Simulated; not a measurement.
# Molecular dynamics of BFH₃N

input.yaml

```yaml
crystal:
  periodic: [false, false, false]
  atoms:
    - { symbol: B, position_ang: [-0.07645, 0.002933, -0.052288] }
    - { symbol: H, position_ang: [-0.091565, -0.427681, 1.052029] }
    - { symbol: F, position_ang: [1.056663, 0.476, -0.611215] }
    - { symbol: "N", position_ang: [-1.282337, -0.11017, -0.766035] }
    - { symbol: H, position_ang: [-2.118056, -0.162051, -0.240643] }
    - { symbol: H, position_ang: [-1.346892, 0.511213, -1.577106] }
basis:
  gaussian: { orbitals: def2-SVP }
hamiltonian:
  xc: b3lyp
  dispersion: d4
md:
  timestep: 1.0
  n_steps: 150
  ensemble: nve
  temperature: 200.0
  initial_velocities: maxwell_boltzmann
  seed: 317656
```

Launched with:

```bash
$ dft run input.yaml --threads 1 --pin off --max-ram 2048MiB --backend cpu --events-out ev --progress --plain --runs-dir out
```

It goes on from the last frame of an earlier run, with new velocities.

Output, in part (step lines, the closing report, with atoms numbered from 0):

```
md step     0: t =     0.00 fs  T =   200.0 K  F+E_penalty+E_count = -4931.11374173 eV  E_kin = 0.103408 eV  conserved = -4931.01033373 eV  (21 SCF iters)
[... lines left out ...]
Total energy: -4931.15066860 eV, -181.2164446170 hartree
Atom 0 at    -0.082994    -0.023017    -0.041951 Å, force     0.542724     0.312135    -0.481806 eV/Å
Atom 1 at    -0.074090    -0.468750     1.077593 Å, force     0.306978     0.125309     0.092674 eV/Å
Atom 2 at     1.069282     0.477370    -0.618765 Å, force    -1.494890    -0.596774     0.632955 eV/Å
Atom 3 at    -1.300701    -0.037037    -0.741195 Å, force     2.566041     0.867681    -0.471017 eV/Å
Atom 4 at    -2.089886    -0.505577    -0.429247 Å, force    -1.805103    -1.031743     0.917566 eV/Å
Atom 5 at    -1.305000     0.132028    -1.727788 Å, force    -0.115751     0.323393    -0.690371 eV/Å
Dipole moment:    -0.490315    -0.165358    -0.163058 e Å
```

The steps, from the saved trajectory:

```json
{"time (fs)": "0", "T (K)": "200", "potential energy less start (eV)": "0.000", "conserved less start (meV/atom)": "0.00"}
{"time (fs)": "5", "T (K)": "286", "potential energy less start (eV)": "-0.044", "conserved less start (meV/atom)": "0.03"}
{"time (fs)": "10", "T (K)": "359", "potential energy less start (eV)": "-0.083", "conserved less start (meV/atom)": "-0.20"}
{"time (fs)": "15", "T (K)": "268", "potential energy less start (eV)": "-0.031", "conserved less start (meV/atom)": "0.65"}
{"time (fs)": "20", "T (K)": "325", "potential energy less start (eV)": "-0.059", "conserved less start (meV/atom)": "0.89"}
{"time (fs)": "25", "T (K)": "208", "potential energy less start (eV)": "0.001", "conserved less start (meV/atom)": "0.82"}
{"time (fs)": "30", "T (K)": "49", "potential energy less start (eV)": "0.085", "conserved less start (meV/atom)": "1.13"}
{"time (fs)": "35", "T (K)": "142", "potential energy less start (eV)": "0.035", "conserved less start (meV/atom)": "0.79"}
{"time (fs)": "40", "T (K)": "363", "potential energy less start (eV)": "-0.084", "conserved less start (meV/atom)": "0.07"}
{"time (fs)": "45", "T (K)": "337", "potential energy less start (eV)": "-0.070", "conserved less start (meV/atom)": "0.23"}
{"time (fs)": "50", "T (K)": "409", "potential energy less start (eV)": "-0.111", "conserved less start (meV/atom)": "-0.54"}
{"time (fs)": "55", "T (K)": "379", "potential energy less start (eV)": "-0.096", "conserved less start (meV/atom)": "-0.55"}
{"time (fs)": "60", "T (K)": "203", "potential energy less start (eV)": "0.000", "conserved less start (meV/atom)": "0.16"}
{"time (fs)": "65", "T (K)": "192", "potential energy less start (eV)": "0.004", "conserved less start (meV/atom)": "0.00"}
{"time (fs)": "70", "T (K)": "185", "potential energy less start (eV)": "0.012", "conserved less start (meV/atom)": "0.71"}
{"time (fs)": "75", "T (K)": "271", "potential energy less start (eV)": "-0.031", "conserved less start (meV/atom)": "0.92"}
{"time (fs)": "80", "T (K)": "348", "potential energy less start (eV)": "-0.072", "conserved less start (meV/atom)": "0.74"}
{"time (fs)": "85", "T (K)": "272", "potential energy less start (eV)": "-0.032", "conserved less start (meV/atom)": "0.83"}
{"time (fs)": "90", "T (K)": "140", "potential energy less start (eV)": "0.035", "conserved less start (meV/atom)": "0.67"}
{"time (fs)": "95", "T (K)": "238", "potential energy less start (eV)": "-0.020", "conserved less start (meV/atom)": "-0.08"}
{"time (fs)": "100", "T (K)": "274", "potential energy less start (eV)": "-0.038", "conserved less start (meV/atom)": "0.13"}
{"time (fs)": "105", "T (K)": "284", "potential energy less start (eV)": "-0.044", "conserved less start (meV/atom)": "-0.01"}
{"time (fs)": "110", "T (K)": "335", "potential energy less start (eV)": "-0.070", "conserved less start (meV/atom)": "-0.05"}
{"time (fs)": "115", "T (K)": "377", "potential energy less start (eV)": "-0.091", "conserved less start (meV/atom)": "0.13"}
{"time (fs)": "120", "T (K)": "287", "potential energy less start (eV)": "-0.044", "conserved less start (meV/atom)": "0.10"}
{"time (fs)": "125", "T (K)": "203", "potential energy less start (eV)": "0.000", "conserved less start (meV/atom)": "0.28"}
{"time (fs)": "130", "T (K)": "228", "potential energy less start (eV)": "-0.012", "conserved less start (meV/atom)": "0.36"}
{"time (fs)": "135", "T (K)": "238", "potential energy less start (eV)": "-0.017", "conserved less start (meV/atom)": "0.49"}
{"time (fs)": "140", "T (K)": "284", "potential energy less start (eV)": "-0.041", "conserved less start (meV/atom)": "0.40"}
{"time (fs)": "145", "T (K)": "246", "potential energy less start (eV)": "-0.020", "conserved less start (meV/atom)": "0.70"}
{"time (fs)": "150", "T (K)": "279", "potential energy less start (eV)": "-0.037", "conserved less start (meV/atom)": "0.68"}
```

All steps were run. The conserved energy stayed within 1.3 meV per atom of its start (net change 0.68 meV per atom), so the integration is sound. The kinetic energy rose, since the run started high on the potential surface and went downhill. A run of 0.15 ps of so small a system gives no equilibrium averages.

The same pairs are bonded in the first frame and the last. Pairs count as bonded within 1.25 times the sum of covalent radii (0.12 Å more for H–H).

Last frame:

```xyz
6
Properties=species:S:1:pos:R:3
B -0.083 -0.023 -0.042
H -0.074 -0.469 1.078
F 1.069 0.477 -0.619
N -1.301 -0.037 -0.741
H -2.090 -0.506 -0.429
H -1.305 0.132 -1.728
```

Time of the run: 2.3 min on 1 thread of Arm Neoverse V2, with other jobs on the host, peak memory 0.099 GiB.
